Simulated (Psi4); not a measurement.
# Si2H6 (disilane) at TPSS/aug-cc-pVDZ

What is the vertical singlet–triplet gap of Si2H6 (disilane) at TPSS/aug-cc-pVDZ? 

The results are computed with Psi4 1.11.

## Step 1: The system as given

The species is Si2H6 (8 atoms), meant as a singlet with charge 0. SMILES: `[SiH3][SiH3]`. The shape is that of a PBE0-D4/def2-TZVP optimisation.

Bond lengths: Si1–Si2 2.338 Å, Si1–H3 1.488 Å, Si1–H4 1.488 Å, Si1–H5 1.488 Å, Si2–H6 1.488 Å, Si2–H7 1.488 Å, Si2–H8 1.488 Å. Some angles: Si1–Si2–H6 110.3°, Si1–Si2–H7 110.3°, Si1–Si2–H8 110.3°, Si2–Si1–H3 110.3°, Si2–Si1–H4 110.3°, Si2–Si1–H5 110.3°, H6–Si2–H7 108.7°, H6–Si2–H8 108.7°, H7–Si2–H8 108.7°, H3–Si1–H4 108.7°.

## Step 2: Energy and gradient at TPSS/aug-cc-pVDZ

Input file calc.in:

```
memory 1600 MB

molecule {
  0 1
  Si    -0.64345175     0.92634375    -1.89898578
  Si     0.68691545    -0.95317786     1.87271859
  H      1.57584262     1.79183831    -3.39186942
  H     -2.10307620    -0.91443847    -3.44289203
  H     -2.28278916     3.14469324    -1.35663438
  H      2.15239806     0.88552566     3.41341230
  H      2.32077265    -3.17568475     1.33036719
  H     -1.53256789    -1.81262530     3.36862579
  units au
  symmetry c1
}

set globals {
  basis                aug-cc-pVDZ
  puream               true
  e_convergence        1e-09
  d_convergence        1e-08
  scf_type             pk
  dft_radial_points    99
  dft_spherical_points 590
}

result, w = gradient('tpss', return_wfn=True)
oeprop(w, 'MAYER_INDICES', 'QUADRUPOLE', 'DIPOLE', title='TPSS')
```

Launch:

```console
$ psi4 -i calc.in -o calc.out -n 1
```

calc.out, cut to the lines that bear on the results:

```text
[...]
  Running in c1 symmetry.
[...]
  Nuclear repulsion =   90.773081169321117
[...]
  Multiplicity = 1
[...]
  Nalpha       = 17
  Nbeta        = 17
[...]
    Number of basis functions: 108
[...]
   @RKS iter   1:  -582.54787974564169   -4.19647e-01   2.79696e-03 ADIIS/DIIS
[...]
   @RKS iter   8:  -582.63023491248407   -1.55751e-11   4.70857e-09 DIIS
[...]
    Orbital Energies [Eh]
    ---------------------
    Doubly Occupied:
       1A    -65.696409     2A    -65.696406     3A     -5.119487
       4A     -5.119457     5A     -3.494698     6A     -3.494238
       7A     -3.494238     8A     -3.494192     9A     -3.494191
      10A     -3.494081    11A     -0.527349    12A     -0.467917
      13A     -0.335335    14A     -0.335328    15A     -0.312120
      16A     -0.312113    17A     -0.272615
[...]
  @RKS Final Energy:  -582.63023491248407
   => Energetics <=
    Nuclear Repulsion Energy =             90.7730811693211166
    One-Electron Energy =                -986.4353871815924322
    Two-Electron Energy =                 357.1212564389244335
    DFT Exchange-Correlation Energy =     -44.0891853391371740
    Empirical Dispersion Energy =           0.0000000000000000
    VV10 Nonlocal Energy =                  0.0000000000000000
    Total Energy =                       -582.6302349124840703
[...]
  -Total Gradient:
     Atom            X                  Y                   Z
    ------   -----------------  -----------------  -----------------
       1        0.000207714720    -0.000315304205     0.000633853082
       2       -0.000227271305     0.000336294780    -0.000610958036
       3       -0.002255037871    -0.001011139391     0.001775388517
       4        0.001614970535     0.001835531381     0.001833510041
       5        0.001800165971    -0.002442651255    -0.000362754414
       6       -0.001621415695    -0.001844189722    -0.001842400398
       7       -0.001788354689     0.002430174181     0.000361852042
       8        0.002269267027     0.001011268223    -0.001788503261
[...]
 Multipole Moments:
 ------------------------------------------------------------------------------------
     Multipole            Electronic (a.u.)      Nuclear  (a.u.)        Total (a.u.)
 ------------------------------------------------------------------------------------
 L = 1.  Multiply by 2.5417464519 to convert [e a0] to [Debye]
 Dipole X            :         -0.0001235            0.0000845           -0.0000390
 Dipole Y            :          0.0001270           -0.0000845            0.0000425
 Dipole Z            :          0.0001314           -0.0000845            0.0000468
 Magnitude           :                                                    0.0000743
 L = 2.  Multiply by 1.3450342976 to convert [e a0^2] to [Debye ang]
 Quadrupole XX       :        -60.1505682           36.8711996          -23.2793686
 Quadrupole XY       :         22.6934139          -22.6193712            0.0740428
[...]
```

Run time: 2.1 min. Hardware: 1 thread of Intel Xeon Platinum 8259CL at 2.50GHz (Skylake/Cascade Lake), shared host; peak memory 0.68 GiB.

## Step 3: The triplet at the same level

Input file input.in:

```
memory 1600 MB

molecule {
  0 3
  Si
  Si 1 2.338474
  H 1 1.487642 2 110.27517
  H 1 1.487603 3 108.6533 2 -120.97328
  H 1 1.487604 4 108.65663 3 118.054
  H 2 1.487563 1 110.27548 4 179.84798
  H 2 1.487654 6 108.65434 1 120.97376
  H 2 1.48759 6 108.6583 7 118.05217
  symmetry c1
}

set {
  reference uks
  puream true
  e_convergence 1e-09
  d_convergence 1e-08
  scf_type pk
  dft_radial_points 99
  dft_spherical_points 590
  maxiter 100
}

E, wfn = gradient('tpss/aug-cc-pVDZ', return_wfn=True)
```

Launch:

```console
$ psi4 input.in input.out -n 1
```

input.out, cut to the lines that bear on the results:

```text
[...]
  Running in c1 symmetry.
[...]
  Nuclear repulsion =   90.773086010149129
[...]
  Multiplicity = 3
[...]
  Nalpha       = 18
  Nbeta        = 16
[...]
    Number of basis functions: 108
[...]
   @UKS iter   1:  -582.32622913897069   -1.97996e-01   2.47275e-03 DIIS/ADIIS
[...]
   @UKS iter  25:  -582.39389510287288   -2.61480e-12   1.01024e-09 DIIS
[...]
   @S^2 Observed:                2.005594177E+00
[...]
  @UKS Final Energy:  -582.39389510287288
   => Energetics <=
    Nuclear Repulsion Energy =             90.7730860101491288
    One-Electron Energy =                -985.1430977549973704
    Two-Electron Energy =                 356.0248199849406774
    DFT Exchange-Correlation Energy =     -44.0487033429652186
    Empirical Dispersion Energy =           0.0000000000000000
    VV10 Nonlocal Energy =                  0.0000000000000000
    Total Energy =                       -582.3938951028728752
[...]
 Multipole Moments:
 ------------------------------------------------------------------------------------
     Multipole            Electronic (a.u.)      Nuclear  (a.u.)        Total (a.u.)
 ------------------------------------------------------------------------------------
 L = 1.  Multiply by 2.5417464519 to convert [e a0] to [Debye]
 Dipole X            :         -0.0009187            0.0001177           -0.0008011
 Dipole Y            :         -0.0014271            0.0000874           -0.0013397
 Dipole Z            :         -0.0000311           -0.0000104           -0.0000415
 Magnitude           :                                                    0.0015615
[...]
  -Total Gradient:
     Atom            X                  Y                   Z
    ------   -----------------  -----------------  -----------------
       1       -0.006936723405     0.003781729721     0.016831710456
       2        0.006746517253    -0.004084548025    -0.016827585398
       3        0.006336689467    -0.014227365481     0.007651098050
       4       -0.004961149845     0.002919743759    -0.009122133792
       5        0.015541122240     0.001775801884     0.007753214645
       6        0.004995273524    -0.002886167649     0.009117627833
       7       -0.015508637158    -0.001616914144    -0.007695667503
       8       -0.006213105056     0.014337764820    -0.007708284930
[...]
```

Run time: 6.4 min. Hardware: 1 thread of Intel Xeon Platinum 8259CL at 2.50GHz (Skylake/Cascade Lake), shared host; peak memory 0.69 GiB.

## Step 4: Results

Level: TPSS/aug-cc-pVDZ.

| quantity | value |
| --- | --- |
| singlet: total energy | -582.63023 Eh |
| singlet: dipole moment | 0.00 D |
| singlet: HOMO energy | -7.42 eV |
| singlet: LUMO energy | -0.42 eV |
| singlet: HOMO–LUMO gap | 6.99 eV |
| singlet: largest force on an atom | 0.158 eV/Å |
| triplet: total energy | -582.39390 Eh |
| triplet: dipole moment | 0.00 D |
| triplet: HOMO energy (highest over α and β) | -1.47 eV |
| triplet: ⟨S²⟩ | 2.006 |
| triplet: largest force on an atom | 0.956 eV/Å |
| vertical energy of the triplet above the singlet | 6.431 eV |

What this shows: At this shape the triplet lies 6.43 eV (621 kJ/mol) above the singlet.
